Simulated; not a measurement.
## Nudged elastic band run: BClFH3

input.yaml

```yaml
crystal:
  periodic: [false, false, false]
  atoms:
    - { symbol: B, position_ang: [0.040671, 0.38242, -0.098647] }
    - { symbol: H, position_ang: [0.096224, 0.796284, 1.033724] }
    - { symbol: H, position_ang: [0.995573, 0.213864, -0.814759] }
    - { symbol: F, position_ang: [-1.174153, 0.178158, -0.618214] }
    - { symbol: Cl, position_ang: [0.430157, -2.37299, 1.066496] }
    - { symbol: H, position_ang: [-0.372173, -2.121435, 2.056099] }
basis:
  gaussian: { orbitals: cc-pVDZ }
hamiltonian:
  xc: b3lyp
  dispersion: d4
neb:
  order_check: false
  images: 9
  f_tol: 0.03
  max_iterations: 59
  final_atoms:
    - { symbol: B, position_ang: [0.17851288, -0.58071126, -0.54523062] }
    - { symbol: H, position_ang: [-0.56393049, 0.19104786, 2.27171776] }
    - { symbol: H, position_ang: [1.18289807, 0.07094653, -0.51940466] }
    - { symbol: F, position_ang: [-1.00703166, 0.00731345, -0.6372886] }
    - { symbol: Cl, position_ang: [0.24309754, -2.33884909, -0.47459433] }
    - { symbol: H, position_ang: [-0.01724734, -0.2734465, 2.52949945] }
  initial_path:
    images:
      - { positions_ang: [[0.040671, 0.38242, -0.098647], [0.096224, 0.796284, 1.033724], [0.995573, 0.213864, -0.814759], [-1.174153, 0.178158, -0.618214], [0.430157, -2.37299, 1.066496], [-0.372173, -2.121435, 2.056099]] }
      - { positions_ang: [[0.03008379, 0.30729048, -0.07733447], [0.06821312, 0.63316068, 1.13645336], [1.00230541, 0.18337318, -0.76480985], [-1.16742455, 0.13623454, -0.62979121], [0.37476701, -2.30768401, 0.98476327], [-0.29164578, -1.87607386, 1.97541789]] }
      - { positions_ang: [[0.01949658, 0.23216095, -0.05602193], [0.04020223, 0.47003736, 1.23918273], [1.00903782, 0.15288236, -0.71486069], [-1.16069611, 0.09431108, -0.64136843], [0.31937703, -2.24237802, 0.90303054], [-0.21111855, -1.63071273, 1.89473679]] }
      - { positions_ang: [[0.00890937, 0.15703143, -0.0347094], [0.01219135, 0.30691404, 1.34191209], [1.01577024, 0.12239154, -0.66491154], [-1.15396766, 0.05238762, -0.65294564], [0.26398704, -2.17707203, 0.82129781], [-0.13059133, -1.38535159, 1.81405568]] }
      - { positions_ang: [[-0.00167784, 0.0819019, -0.01339687], [-0.01581954, 0.14379072, 1.44464145], [1.02250265, 0.09190071, -0.61496239], [-1.14723922, 0.01046417, -0.66452285], [0.20859705, -2.11176604, 0.73956508], [-0.05006411, -1.13999046, 1.73337457]] }
      - { positions_ang: [[-0.01226504, 0.00677238, 0.00791567], [-0.04383042, -0.0193326, 1.54737082], [1.02923506, 0.06140989, -0.56501323], [-1.14051077, -0.03145929, -0.67610007], [0.15320706, -2.04646005, 0.65783235], [0.03046312, -0.89462932, 1.65269347]] }
      - { positions_ang: [[0.02589054, -0.11072435, -0.10271359], [-0.14785043, 0.02274349, 1.6922402], [1.05996766, 0.06331722, -0.55589152], [-1.11381495, -0.02370474, -0.66833777], [0.17118516, -2.10493786, 0.43134702], [0.02092102, -0.77039276, 1.82805466]] }
      - { positions_ang: [[0.06404612, -0.22822108, -0.21334285], [-0.25187045, 0.06481958, 1.83710959], [1.09070026, 0.06522455, -0.5467698], [-1.08711913, -0.0159502, -0.66057548], [0.18916326, -2.16341567, 0.20486168], [0.01137893, -0.64615619, 2.00341586]] }
      - { positions_ang: [[0.10220171, -0.3457178, -0.32397211], [-0.35589046, 0.10689567, 1.98197898], [1.12143286, 0.06713188, -0.53764809], [-1.0604233, -0.00819565, -0.65281319], [0.20714135, -2.22189348, -0.02162365], [0.00183684, -0.52191963, 2.17877706]] }
      - { positions_ang: [[0.14035729, -0.46321453, -0.43460136], [-0.45991047, 0.14897177, 2.12684837], [1.15216547, 0.06903921, -0.52852637], [-1.03372748, -0.0004411, -0.6450509], [0.22511945, -2.28037128, -0.24810899], [-0.00770525, -0.39768306, 2.35413825]] }
      - { positions_ang: [[0.17851288, -0.58071126, -0.54523062], [-0.56393049, 0.19104786, 2.27171776], [1.18289807, 0.07094653, -0.51940466], [-1.00703166, 0.00731345, -0.6372886], [0.24309754, -2.33884909, -0.47459433], [-0.01724734, -0.2734465, 2.52949945]] }
```

Command:

```bash
$ dft run input.yaml --threads 1 --pin off --max-ram 2048MiB --backend cpu --events-out ev --progress --plain --runs-dir out
```

Output, in part (warnings, iteration lines, the closing report on the highest movable image, with atoms numbered from 0):

```
NEB end point (image 0): max|allowed force component| = 2.703e-2 eV/Å (the criterion of neb.relax_end_points is 1.000e-2)
NEB end point (image 10): max|allowed force component| = 2.079e-2 eV/Å (the criterion of neb.relax_end_points is 1.000e-2)
NEB iter   1: max|band force component| = 5.066e0 eV/Å  barrier→ = 1.9165 eV  barrier← = 2.6893 eV  Δτ_max = 0.2000 Å  (258 SCF iters)
NEB iter   2: max|band force component| = 2.906e0 eV/Å  barrier→ = 0.8902 eV  barrier← = 1.6629 eV  Δτ_max = 0.2000 Å  (304 SCF iters)
NEB iter   3: max|band force component| = 2.465e0 eV/Å  barrier→ = 0.6375 eV  barrier← = 1.4102 eV  Δτ_max = 0.1887 Å  (269 SCF iters)
NEB iter   4: max|band force component| = 2.656e0 eV/Å  barrier→ = 0.6014 eV  barrier← = 1.3741 eV  Δτ_max = 0.0938 Å  (263 SCF iters)
NEB iter   5: max|band force component| = 8.647e-1 eV/Å  barrier→ = 0.5394 eV  barrier← = 1.3121 eV  Δτ_max = 0.1752 Å  (252 SCF iters)
NEB iter   6: max|band force component| = 5.224e0 eV/Å  barrier→ = 0.6705 eV  barrier← = 1.4433 eV  Δτ_max = 0.0891 Å  (259 SCF iters)
NEB iter   7: max|band force component| = 1.042e0 eV/Å  barrier→ = 0.6176 eV  barrier← = 1.3903 eV  Δτ_max = 0.1678 Å  (259 SCF iters)
NEB iter   8: max|band force component| = 3.088e0 eV/Å  barrier→ = 0.5273 eV  barrier← = 1.3000 eV  Δτ_max = 0.0827 Å  (253 SCF iters)
NEB iter   9: max|band force component| = 2.463e0 eV/Å  barrier→ = 0.6191 eV  barrier← = 1.3918 eV  Δτ_max = 0.0413 Å  (252 SCF iters)
NEB iter  10: max|band force component| = 8.332e-1 eV/Å  barrier→ = 0.6293 eV  barrier← = 1.4021 eV  Δτ_max = 0.0416 Å  (260 SCF iters)
NEB iter  11: max|band force component| = 6.636e-1 eV/Å  barrier→ = 0.6308 eV  barrier← = 1.4036 eV  CI = image 5  Δτ_max = 0.0772 Å  (252 SCF iters)
NEB iter  12: max|band force component| = 5.848e-1 eV/Å  barrier→ = 0.6960 eV  barrier← = 1.4687 eV  CI = image 5  Δτ_max = 0.0648 Å  (248 SCF iters)
NEB iter  13: max|band force component| = 5.528e-1 eV/Å  barrier→ = 0.7000 eV  barrier← = 1.4728 eV  CI = image 5  Δτ_max = 0.0814 Å  (254 SCF iters)
NEB iter  14: max|band force component| = 6.448e-1 eV/Å  barrier→ = 0.6905 eV  barrier← = 1.4632 eV  CI = image 5  Δτ_max = 0.0413 Å  (230 SCF iters)
NEB iter  15: max|band force component| = 2.260e-1 eV/Å  barrier→ = 0.6897 eV  barrier← = 1.4624 eV  CI = image 5  Δτ_max = 0.0813 Å  (224 SCF iters)
NEB iter  16: max|band force component| = 9.348e-1 eV/Å  barrier→ = 0.6893 eV  barrier← = 1.4620 eV  CI = image 5  Δτ_max = 0.0411 Å  (227 SCF iters)
NEB iter  17: max|band force component| = 1.025e0 eV/Å  barrier→ = 0.6893 eV  barrier← = 1.4620 eV  CI = image 5  Δτ_max = 0.0206 Å  (225 SCF iters)
NEB iter  18: max|band force component| = 3.447e-1 eV/Å  barrier→ = 0.6892 eV  barrier← = 1.4620 eV  CI = image 5  Δτ_max = 0.0414 Å  (227 SCF iters)
NEB iter  19: max|band force component| = 2.684e-1 eV/Å  barrier→ = 0.6892 eV  barrier← = 1.4620 eV  CI = image 5  Δτ_max = 0.0413 Å  (219 SCF iters)
NEB iter  20: max|band force component| = 1.022e0 eV/Å  barrier→ = 0.6892 eV  barrier← = 1.4620 eV  CI = image 5  Δτ_max = 0.0175 Å  (225 SCF iters)
NEB iter  21: max|band force component| = 2.000e-1 eV/Å  barrier→ = 0.6892 eV  barrier← = 1.4620 eV  CI = image 5  Δτ_max = 0.0414 Å  (208 SCF iters)
NEB iter  22: max|band force component| = 2.402e-1 eV/Å  barrier→ = 0.6892 eV  barrier← = 1.4620 eV  CI = image 5  Δτ_max = 0.0206 Å  (201 SCF iters)
NEB iter  23: max|band force component| = 1.015e-1 eV/Å  barrier→ = 0.6892 eV  barrier← = 1.4620 eV  CI = image 5  Δτ_max = 0.0408 Å  (184 SCF iters)
NEB iter  24: max|band force component| = 8.054e-1 eV/Å  barrier→ = 0.6892 eV  barrier← = 1.4620 eV  CI = image 5  Δτ_max = 0.0206 Å  (187 SCF iters)
NEB iter  25: max|band force component| = 5.364e-1 eV/Å  barrier→ = 0.6892 eV  barrier← = 1.4620 eV  CI = image 5  Δτ_max = 0.0206 Å  (181 SCF iters)
NEB iter  26: max|band force component| = 9.384e-2 eV/Å  barrier→ = 0.6892 eV  barrier← = 1.4620 eV  CI = image 5  Δτ_max = 0.0410 Å  (185 SCF iters)
NEB iter  27: max|band force component| = 7.072e-1 eV/Å  barrier→ = 0.6892 eV  barrier← = 1.4620 eV  CI = image 5  Δτ_max = 0.0206 Å  (183 SCF iters)
NEB iter  28: max|band force component| = 1.677e-1 eV/Å  barrier→ = 0.6892 eV  barrier← = 1.4620 eV  CI = image 5  Δτ_max = 0.0409 Å  (175 SCF iters)
NEB iter  29: max|band force component| = 2.772e-1 eV/Å  barrier→ = 0.6892 eV  barrier← = 1.4620 eV  CI = image 5  Δτ_max = 0.0206 Å  (182 SCF iters)
NEB iter  30: max|band force component| = 3.839e-1 eV/Å  barrier→ = 0.6892 eV  barrier← = 1.4620 eV  CI = image 5  Δτ_max = 0.0086 Å  (174 SCF iters)
NEB iter  31: max|band force component| = 2.737e-1 eV/Å  barrier→ = 0.6892 eV  barrier← = 1.4620 eV  CI = image 5  Δτ_max = 0.0206 Å  (178 SCF iters)
NEB iter  32: max|band force component| = 1.470e-1 eV/Å  barrier→ = 0.6892 eV  barrier← = 1.4620 eV  CI = image 5  Δτ_max = 0.0190 Å  (177 SCF iters)
NEB iter  33: max|band force component| = 1.728e-1 eV/Å  barrier→ = 0.6892 eV  barrier← = 1.4620 eV  CI = image 5  Δτ_max = 0.0095 Å  (163 SCF iters)
NEB iter  34: max|band force component| = 1.112e-1 eV/Å  barrier→ = 0.6892 eV  barrier← = 1.4620 eV  CI = image 5  Δτ_max = 0.0095 Å  (166 SCF iters)
NEB iter  35: max|band force component| = 3.419e-1 eV/Å  barrier→ = 0.6892 eV  barrier← = 1.4620 eV  CI = image 5  Δτ_max = 0.0048 Å  (165 SCF iters)
NEB iter  36: max|band force component| = 1.374e-1 eV/Å  barrier→ = 0.6892 eV  barrier← = 1.4620 eV  CI = image 5  Δτ_max = 0.0095 Å  (161 SCF iters)
NEB iter  37: max|band force component| = 2.374e-2 eV/Å  barrier→ = 0.6892 eV  barrier← = 1.4620 eV  CI = image 5  Δτ_max = 0.0000 Å  (381 SCF iters)
Total energy: -15965.81232899 eV, -586.7327810741 hartree
Atom 0 at     0.004827    -0.158090     0.094211 Å, force    -0.000001    -0.000001    -0.000003 eV/Å
Atom 1 at    -0.040755     0.191388     1.365182 Å, force    -0.000000    -0.000000     0.000001 eV/Å
Atom 2 at     1.056433     0.122833    -0.398714 Å, force     0.000001    -0.000000     0.000002 eV/Å
Atom 3 at    -1.179131     0.023609    -0.503091 Å, force    -0.000000    -0.000000     0.000001 eV/Å
Atom 4 at     0.177714    -2.235172     0.668134 Å, force     0.000000     0.000000    -0.000001 eV/Å
Atom 5 at    -0.002788    -0.868266     1.398977 Å, force     0.000000     0.000001     0.000001 eV/Å
Dipole moment:     0.120235     0.209381     0.263961 e Å
```

The forces met the threshold. A vibrational analysis at the climbing image gives one clearly imaginary mode, 879i cm⁻¹: a first-order saddle point. The orbitals stay closed-shell, which can raise the energy where a bond breaks towards radicals; this wasn't checked here.

Final band (atoms are numbered from 1 in the order of the input):

| image | path coordinate (Å) | energy (kJ/mol) | B1–H2 (Å) | Cl5–H6 (Å) | B1–Cl5 (Å) |
| --- | --- | --- | --- | --- | --- |
| 0 | 0.00 | 0.0 | 1.21 | 1.30 | 3.02 |
| 1 | 0.44 | 0.5 | 1.21 | 1.30 | 3.02 |
| 2 | 0.88 | 2.6 | 1.21 | 1.30 | 3.03 |
| 3 | 1.32 | 7.9 | 1.21 | 1.30 | 2.88 |
| 4 | 1.76 | 29.5 | 1.23 | 1.34 | 2.52 |
| 5 | 2.20 | 66.5 | 1.32 | 1.56 | 2.16 |
| 6 | 2.68 | 8.0 | 1.60 | 1.97 | 1.89 |
| 7 | 3.15 | -45.2 | 2.04 | 2.39 | 1.79 |
| 8 | 3.63 | -67.7 | 2.45 | 2.81 | 1.77 |
| 9 | 4.10 | -73.8 | 2.83 | 3.23 | 1.76 |
| 10 | 4.57 | -74.6 | 3.01 | 3.65 | 1.76 |

Time of the run: 8.4 min on 1 thread of Arm Neoverse V2, on a shared host, peak memory 0.12 GiB.
